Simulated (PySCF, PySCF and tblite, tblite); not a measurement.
# C3H7NO: a scan of pseudorotation, part 4 of 4

PySCF and tblite. Atoms count from 0. The steps go on from the part before.

## 22. Couplings, coordinate held at 252: B3LYP/6-31G*+pcJ-1

What the job is given:

```
{"job": {"kind": "j", "xc": "B3LYP", "basis": {"default": "6-31G*", "H": "pcJ-1"}, "nuclei": ["H"], "every": 2, "pop": false}, "charge": 0, "multiplicity": 1}
C     -0.671778     0.796386     0.081386
C     -1.041473    -0.634600    -0.307527
O      0.136418    -1.394160    -0.084646
C      1.214106    -0.510342     0.113596
N      0.738464     0.803712    -0.266819
H     -1.209521     1.546080    -0.498236
H     -0.855982     0.963191     1.154769
H     -1.310216    -0.693529    -1.369225
H     -1.850605    -1.051647     0.296528
H      1.533278    -0.573175     1.174881
H      2.054234    -0.809720    -0.525817
H      1.258430     1.547345     0.182759
```

Log:

```text
coarse grid: 9752 points
cycle   1  E = -248.4436186355  dE =  6.810e-01  |g| = 6.191e-01  |ddm| = 2.941e+00
cycle   2  E = -248.3555472822  dE =  8.807e-02  |g| = 9.259e-01  |ddm| = 1.314e+00
cycle   3  E = -248.5200401959  dE = -1.645e-01  |g| = 7.526e-02  |ddm| = 8.340e-01
cycle   4  E = -248.5209145177  dE = -8.743e-04  |g| = 3.760e-02  |ddm| = 8.374e-02
cycle   5  E = -248.5212143112  dE = -2.998e-04  |g| = 8.658e-03  |ddm| = 3.679e-02
cycle   6  E = -248.5212288976  dE = -1.459e-05  |g| = 2.110e-03  |ddm| = 7.768e-03
cycle   7  E = -248.5212298671  dE = -9.696e-07  |g| = 3.627e-04  |ddm| = 1.788e-03
final grid: 93432 points
cycle   8  E = -248.4811402411  dE = -2.566e-05  |g| = 6.144e-03  |ddm| = 1.766e-02
cycle   9  E = -248.4811347514  dE =  5.490e-06  |g| = 7.980e-03  |ddm| = 1.139e-02
cycle  10  E = -248.4811494572  dE = -1.471e-05  |g| = 7.907e-04  |ddm| = 6.389e-03
cycle  11  E = -248.4811495707  dE = -1.135e-07  |g| = 2.386e-04  |ddm| = 8.181e-04
cycle  12  E = -248.4811495814  dE = -1.073e-08  |g| = 2.801e-05  |ddm| = 1.985e-04
cycle  13  E = -248.4811495815  dE = -1.535e-10  |g| = 8.183e-06  |ddm| = 3.030e-05
converged SCF energy = -248.4811495815

Indirect spin-spin couplings (Hz)
  i      j    bonds     total        FC       PSO       DSO        SD
  5 H    6 H    2     -7.431    -7.009     1.835    -2.257         -
  5 H    7 H    3      6.350     6.221    -0.066     0.195         -
  5 H    8 H    3      0.061     0.514     0.982    -1.434         -
  5 H    9 H    4     -1.279    -0.588     1.448    -2.138         -
  5 H   10 H    4     -1.371    -0.742     1.404    -2.033         -
  5 H   11 H    3     -0.539    -0.130     1.050    -1.458         -
  6 H    7 H    3     10.206    11.099     1.739    -2.631         -
  6 H    8 H    3      7.629     7.503    -0.105     0.231         -
  6 H    9 H    4      0.474     0.372    -0.341     0.443         -
  6 H   10 H    4     -1.139    -0.414     1.489    -2.214         -
  6 H   11 H    3      5.164     5.225     0.329    -0.390         -
  7 H    8 H    2     -7.131    -6.675     1.792    -2.248         -
  7 H   10 H    4     -0.700    -0.291     0.767    -1.176         -
  7 H   11 H    4     -1.372    -0.611     1.681    -2.441         -
  8 H    9 H    4     -0.678    -0.245     0.836    -1.269         -
  8 H   10 H    4     -0.829    -0.063     1.657    -2.423         -
  9 H   10 H    2     -0.371     0.016     1.657    -2.045         -
  9 H   11 H    3      4.177     4.122     0.193    -0.137         -
 10 H   11 H    3     -0.700    -0.249     1.133    -1.585         -
```

Wall time 6.9 s (1 thread of AMD EPYC 7B13, shared host); peak memory 0.67 GiB.

This run: HOMO -6.08 eV, LUMO 1.14 eV; dipole 1.95 D.

## 23. Couplings, coordinate held at 324.2: B3LYP/6-31G*+pcJ-1

What the job is given:

```
{"job": {"kind": "j", "xc": "B3LYP", "basis": {"default": "6-31G*", "H": "pcJ-1"}, "nuclei": ["H"], "every": 2, "pop": false}, "charge": 0, "multiplicity": 1}
C     -0.693884     0.840202     0.004508
C     -0.992492    -0.647834    -0.226866
O      0.102154    -1.307831     0.367167
C      1.216209    -0.507852     0.054109
N      0.769396     0.879718    -0.008892
H     -1.089963     1.467287    -0.797197
H     -1.112523     1.175717     0.959235
H     -1.029592    -0.867720    -1.302757
H     -1.905051    -0.994250     0.256050
H      1.993408    -0.681897     0.801958
H      1.605335    -0.783806    -0.942877
H      1.122752     1.414976     0.774538
```

Log:

```text
coarse grid: 9752 points
cycle   1  E = -248.4473310185  dE =  6.694e-01  |g| = 6.094e-01  |ddm| = 2.937e+00
cycle   2  E = -248.3656404904  dE =  8.169e-02  |g| = 9.027e-01  |ddm| = 1.282e+00
cycle   3  E = -248.5205977350  dE = -1.550e-01  |g| = 8.621e-02  |ddm| = 8.209e-01
cycle   4  E = -248.5218123008  dE = -1.215e-03  |g| = 4.008e-02  |ddm| = 9.586e-02
cycle   5  E = -248.5221472703  dE = -3.350e-04  |g| = 8.503e-03  |ddm| = 3.777e-02
cycle   6  E = -248.5221612270  dE = -1.396e-05  |g| = 2.250e-03  |ddm| = 7.670e-03
cycle   7  E = -248.5221623578  dE = -1.131e-06  |g| = 3.145e-04  |ddm| = 1.917e-03
final grid: 93432 points
cycle   8  E = -248.4825559333  dE = -2.753e-05  |g| = 6.138e-03  |ddm| = 1.799e-02
cycle   9  E = -248.4825510449  dE =  4.888e-06  |g| = 7.807e-03  |ddm| = 1.129e-02
cycle  10  E = -248.4825652119  dE = -1.417e-05  |g| = 8.471e-04  |ddm| = 6.242e-03
cycle  11  E = -248.4825653394  dE = -1.275e-07  |g| = 2.665e-04  |ddm| = 8.925e-04
cycle  12  E = -248.4825653527  dE = -1.334e-08  |g| = 3.094e-05  |ddm| = 2.260e-04
cycle  13  E = -248.4825653529  dE = -1.907e-10  |g| = 8.963e-06  |ddm| = 3.452e-05
converged SCF energy = -248.4825653529

Indirect spin-spin couplings (Hz)
  i      j    bonds     total        FC       PSO       DSO        SD
  5 H    6 H    2     -7.681    -7.265     1.853    -2.269         -
  5 H    7 H    3      7.109     6.946    -0.127     0.291         -
  5 H    8 H    3      0.243     0.694     1.001    -1.452         -
  5 H    9 H    4     -0.902    -0.174     1.573    -2.301         -
  5 H   10 H    4     -0.296     0.074     0.719    -1.088         -
  5 H   11 H    3      1.275     1.987     1.591    -2.303         -
  6 H    7 H    3     10.215    11.109     1.714    -2.608         -
  6 H    8 H    3      7.713     7.592    -0.070     0.191         -
  6 H    9 H    4     -0.898    -0.452     0.852    -1.298         -
  6 H   10 H    4     -0.364     0.366     1.615    -2.346         -
  6 H   11 H    3     12.666    12.444    -0.164     0.386         -
  7 H    8 H    2     -8.524    -8.050     1.791    -2.265         -
  7 H    9 H    4     -1.447    -0.670     1.530    -2.307         -
  7 H   10 H    4      0.391     0.174    -0.565     0.783         -
  7 H   11 H    4     -1.326    -0.552     1.833    -2.606         -
  8 H    9 H    4     -0.689     0.011     1.504    -2.204         -
  8 H   10 H    4     -1.413    -0.666     1.507    -2.254         -
  9 H   10 H    2     -5.528    -5.123     1.688    -2.093         -
  9 H   11 H    3      9.916     9.746    -0.162     0.331         -
 10 H   11 H    3      8.108     9.073     1.982    -2.947         -
```

Run time: 7 s. Hardware: 1 thread of AMD EPYC 7B13, shared host; peak memory 0.67 GiB.

Key values: HOMO -6.12 eV, LUMO 1.11 eV; dipole 1.17 D.

## 24. The scan in numbers

What the job is given:

```
{"job": {"smiles": "C1COCN1", "charge": 0, "mult": 1, "motion": "pseudorotation", "what": "5-membered ring", "atoms": [0, 1, 2, 3, 4], "ring": [0, 1, 2, 3, 4], "study": "scan", "drives": [{"terms": [["phase", [0, 1, 2, 3, 4], 1]], "values": [0, 18, 36, 54, 72, 90, 108, 126, 144, 162, 180, 198, 216, 234, 252, 270, 288, 306, 324, 342], "periodic": true}], "seed": 364, "jobs": [{"kind": "nmr", "xc": "PBE0", "basis": "pcSseg-1", "every": 2}, {"kind": "j", "xc": "B3LYP", "basis": {"default": "6-31G*", "H": "pcJ-1"}, "nuclei": ["H"], "every": 2}], "xc": "PBE0", "basis": "pcSseg-1", "kind": "scan"}, "charge": 0, "multiplicity": 1}
C     -0.563719     0.881956    -0.132849
C     -1.034866    -0.597568    -0.111657
O      0.134274    -1.354164     0.145850
C      1.234405    -0.476558    -0.040266
N      0.802704     0.836346     0.367916
H     -0.537546     1.255413    -1.159854
H     -1.189188     1.537966     0.468534
H     -1.476431    -0.892871    -1.070054
H     -1.751650    -0.798948     0.689383
H      2.078571    -0.846897     0.541250
H      1.506873    -0.435752    -1.107149
H      0.797770     0.890392     1.382870
```

Log:

```text
coordinate    xTB      DFT (kcal/mol)
     0.20    0.624    0.597
    18.10    0.121        -
    36.00    0.000    0.000
    53.90    0.186        -
    71.80    0.583    0.371
    89.80    1.159        -
   107.80    1.860    1.562
   125.80    2.547        -
   143.90    3.064    3.391
   162.00    3.345        -
   180.00    3.433    4.385
   198.00    3.422        -
   216.00    3.367    3.980
   234.00    3.320        -
   252.00    3.295    3.560
   270.00    3.229        -
   288.10    3.030    3.644
   306.10    2.650        -
   324.20    2.077    2.452
   342.20    1.358        -
```

Shieldings (ppm) of atoms that vary much, hydrogens weighed ten times:

```
coordinate (°)  DFT energy (kcal/mol)     O2     N4    H10    H11     H8
           0.2                   0.60  249.9  206.8  27.68  30.33  27.73
          36.0                   0.00  262.6  199.4  27.56  30.36  28.06
          71.8                   0.37  276.5  202.2  27.10  30.24  28.32
         107.8                   1.56  275.4  211.8  26.72  30.36  28.45
         143.9                   3.39  269.2  222.2  26.51  30.92  28.18
         180.0                   4.38  270.9  217.8  26.63  31.25  27.86
         216.0                   3.98  284.0  208.2  26.69  31.11  27.72
         252.0                   3.56  294.0  209.1  26.56  31.03  27.58
         288.1                   3.64  281.2  217.1  26.66  30.98  27.55
         324.2                   2.45  257.6  218.0  27.11  30.57  27.50
```

Couplings (Hz) that vary most:

```csv
coordinate (°),H5–H11,H10–H11,H5–H8,H6–H7,H9–H11,H6–H11
0.2,8.4,13.4,3.2,7.0,7.9,12.5
36.0,13.2,14.0,8.3,2.2,6.8,8.1
71.8,14.1,13.3,10.4,0.2,8.7,6.5
107.8,13.3,9.3,10.2,-0.1,11.1,7.9
143.9,8.0,2.7,10.4,0.2,9.9,10.9
180.0,0.8,-0.5,8.2,2.3,4.9,10.2
216.0,-0.9,-0.7,2.5,7.7,2.6,6.5
252.0,-0.5,-0.7,0.1,10.2,4.2,5.2
288.1,-0.8,1.2,-0.2,10.2,7.8,7.6
324.2,1.3,8.1,0.2,10.2,9.9,12.7
```

## 25. Summary of results

What follows sums up all 4 parts.

| quantity | value |
| --- | --- |
| energy range along the scan | DFT 4.38, xTB 3.43 kcal/mol |
| range of σ(O2) | 249.9 to 294.0 ppm |

In words: The coupling H5–H11 swings from -0.9 to 14.1 Hz along the coordinate. The DFT energy changes by 4.38 kcal/mol over the points computed, against kT of 0.59 kcal/mol at 298 K.
